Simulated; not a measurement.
System: methyl chloride, CH₃Cl (charge 0, singlet). SMILES: CCl
Geometry from a B3LYP-D3(BJ)/def2-TZVP optimisation:
```
C
H 1 1.0858
H 1 1.0858 2 110.57
H 1 1.0858 2 110.57 3 -122.80
Cl 1 1.7944 2 108.35 3 118.60
```

Wanted: enthalpy of formation at 298 K, in kcal/mol. Terms: non-relativistic; no spin-orbit coupling; UHF or UKS for open shells; dispersion terms only where a functional's name holds one; 6-31G* and kin with 6d, 5d where marked. First-principles rows: single points at B3LYP-D3(BJ) geometries, with unscaled harmonic terms from B3LYP/6-31G* at its own minima, enthalpies of formation by atomisation with measured atoms.

| species | coefficient | E at B3LYP/6-31G*, Eh | E at wB97X-V/def2-TZVPD, Eh | H(298 K) - E, kcal/mol |
|---|---|---|---|---|
| CCl (CH3Cl) | +1 | -500.10846 | -500.05755 | 26.40 |
| C atom | -1 | -37.84628 | -37.84665 | - |
| Cl atom | -1 | -460.13624 | -460.08005 | - |
| H atom | -3 | -0.50027 | -0.50049 | - |

The atoms take no thermal term, since their enthalpies of formation at 0 K are used: the result is the sum of coefficient times E, plus the molecule's thermal term, plus number times (enthalpy of formation minus H(298) - H(0)) over the atoms. Measured values of the atoms (G2/97 table in ASE), kcal/mol:

| atom | number | enthalpy of formation of the gas at 0 K | H(298) - H(0) of the element's standard state |
|---|---|---|---|
| C | 1 | 169.98 | 0.25 |
| Cl | 1 | 28.59 | 1.10 |
| H | 3 | 51.63 | 1.01 |

Measured values: Active Thermochemical Tables 1.112 (ions: stationary electron), as tabulated in the package chemicals; they hold spin-orbit and core effects, anharmonicity.  Value to compare with, the measured value: -19.7 kcal/mol. 1 Eh = 627.5095 kcal/mol.

### Question
Compute it at each level from the table, and compare with the measured value.

### Answer

- B3LYP/6-31G*: the sum of coefficient times E is -0.62513 Eh, or -392.27 kcal/mol; the thermal terms add 26.40; the atoms' measured terms add 349.08. Result: -16.8 kcal/mol. Its error against the measured value is 2.9 kcal/mol.
- wB97X-V/def2-TZVPD: the sum of coefficient times E is -0.62938 Eh, or -394.94 kcal/mol; the thermal terms add 26.40; the atoms' measured terms add 349.08. Result: -19.5 kcal/mol. Its error against the measured value is 0.2 kcal/mol.
